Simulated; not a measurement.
C3H8OS, SMILES `COCCS`, relaxed with RKS PBE0-D4/def2-TZVP in the Gaussian-basis code of the program from a PBE-D4/def2-SVP geometry. The force threshold is 0.005 eV/Å; the program also tests the step.

Total charge 0; spin multiplicity 1.

Start:

```xyz
13

C    -0.687    2.059    0.006
O     0.115    1.025   -0.509
C    -0.147   -0.225    0.089
C     0.773   -1.260   -0.545
S     0.495   -2.953    0.089
H    -0.528    2.212    1.102
H    -1.778    1.867   -0.153
H    -0.414    2.994   -0.522
H     0.028   -0.186    1.196
H    -1.214   -0.533   -0.050
H     1.834   -0.964   -0.423
H     0.575   -1.318   -1.634
H     0.949   -2.718    1.353
```

```csv
step,energy (eV),largest force (eV/Å),largest move (Å)
1,-16116.1165,0.705,0.000
2,-16116.1696,0.244,0.030
3,-16116.1754,0.047,0.012
4,-16116.1756,0.027,0.004
5,-16116.1756,0.004,0.001
```

End:

```xyz
13

C    -0.686    2.043    0.012
O     0.118    1.020   -0.509
C    -0.145   -0.223    0.086
C     0.767   -1.250   -0.543
S     0.489   -2.915    0.098
H    -0.521    2.176    1.090
H    -1.754    1.838   -0.151
H    -0.420    2.966   -0.503
H     0.032   -0.175    1.172
H    -1.195   -0.515   -0.060
H     1.813   -0.965   -0.421
H     0.568   -1.315   -1.615
H     0.936   -2.686    1.344
```

Run time 20 s (4 threads of an Arm Neoverse V1 on a shared host); peak host memory 0.54 GiB.
